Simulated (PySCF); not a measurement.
# BF2 (SMILES F[B]F): UCCSD(T)/cc-pVTZ

What is the vertical ionisation energy of BF2 at UCCSD(T)/cc-pVTZ? The job is set up through a Python script.

Program for the calculation: PySCF 2.14.0.

2 further runs of the same task are left out: 2 set aside as unsound or not needed. Runs told in other sessions of the task aren't counted.

## Step 1: Starting point

BF2: 3 atoms, total charge 0, spin state doublet. As SMILES, `F[B]F`. The shape is that of a PBE0-D4/def2-TZVP optimisation.

Bond lengths: F1–B2 1.306 Å, B2–F3 1.306 Å. Angles: F1–B2–F3 121.1°.

## Step 2: A single-point energy at UCCSD(T)/cc-pVTZ

Input file job.py:

```python
from pyscf import gto, scf, cc

molecule = gto.M(
    atom='''
F      0.969618    -1.973441     0.302356
B      0.527234     0.454479     0.342607
F     -1.517261     1.396319    -0.670097
''',
    max_memory=1860,
    unit='bohr',
    basis='cc-pvtz',
    verbose=3,
    spin=1,
)

mf = scf.UHF(molecule)
mf.conv_tol = 1e-10
mf.kernel()
if not mf.converged:
    mf = mf.newton().run(mf.mo_coeff, mf.mo_occ)

mycc = cc.CCSD(mf, frozen=3)
mycc.kernel()
e_t = mycc.ccsd_t()
energy = mycc.e_tot + e_t
print(f'total energy: {energy:.8f} hartree')
```

The run is started by

```
$ OMP_NUM_THREADS=1 python job.py
```

Log:

```text
converged SCF energy = -223.707421785534  <S^2> = 0.75219364  2S+1 = 2.0021924
E(UCCSD) = -224.2800391764688  E_corr = -0.5726173909343829
UCCSD(T) correction = -0.0174850724906944
total energy: -224.29752425 hartree
```

It took 2.2 min on 1 thread of Arm Neoverse V1, shared host; peak memory 2.5 GiB.

## Step 3: The singlet cation at the same level

Input file input.py:

```python
from pyscf import gto, scf, cc

mol = gto.M(
    atom='''
F      0.969618    -1.973441     0.302356
B      0.527234     0.454479     0.342607
F     -1.517261     1.396319    -0.670097
''',
    unit='bohr',
    charge=1,
    spin=0,
    verbose=3,
    basis='cc-pvtz',
    max_memory=1860,
)

calc0 = scf.RHF(mol)
calc0.conv_tol = 1e-10
calc0.kernel()
if not calc0.converged:
    calc0 = calc0.newton().run(calc0.mo_coeff, calc0.mo_occ)

mycc = cc.CCSD(calc0, frozen=3)
mycc.kernel()
e_t = mycc.ccsd_t()
e_final = mycc.e_tot + e_t
print(f'total energy: {e_final:.8f} hartree')
```

The run is started by

```
$ OMP_NUM_THREADS=1 python input.py
```

Log:

```text
converged SCF energy = -223.324949682032
E(CCSD) = -223.9014952982796  E_corr = -0.576545616247906
CCSD(T) correction = -0.020413561856701
total energy: -223.92190886 hartree
```

Wall time 24 s (1 thread of Arm Neoverse V1, shared host); peak memory 0.46 GiB.

## Step 4: Summary of results

At UCCSD(T)/cc-pVTZ, 3 core orbitals frozen:

```
                                                               quantity          value
                                              doublet BF2: total energy  -224.29752 Eh
                      doublet BF2: dipole moment (Hartree–Fock density)         0.59 D
doublet BF2: HOMO energy (Hartree–Fock orbitals) (highest over α and β)      -11.25 eV
 doublet BF2: LUMO energy (Hartree–Fock orbitals) (lowest over α and β)        1.89 eV
               doublet BF2: correlation energy (3 core orbitals frozen)     -590.1 mEh
                                            doublet BF2: (T) correction     -17.49 mEh
                         doublet BF2: ⟨S²⟩ of the reference determinant          0.752
                                             doublet BF2: T1 diagnostic          0.015
                                           singlet cation: total energy  -223.92191 Eh
                    singlet cation: HOMO energy (Hartree–Fock orbitals)      -26.79 eV
                    singlet cation: LUMO energy (Hartree–Fock orbitals)       -9.52 eV
                  singlet cation: HOMO–LUMO gap (Hartree–Fock orbitals)       17.27 eV
            singlet cation: correlation energy (3 core orbitals frozen)     -597.0 mEh
                                         singlet cation: (T) correction     -20.41 mEh
                                          singlet cation: T1 diagnostic          0.021
                     vertical ionisation energy (to the singlet cation)      10.221 eV
```

In words: The vertical ionisation energy comes to 10.22 eV (236 kcal/mol). The triples (doublet BF2) make up 3.0 % of the correlation energy. The T1 diagnostic (singlet cation) of 0.021 is above the customary mark for such species, so a single reference may not serve. The triples (singlet cation) make up 3.4 % of the correlation energy.
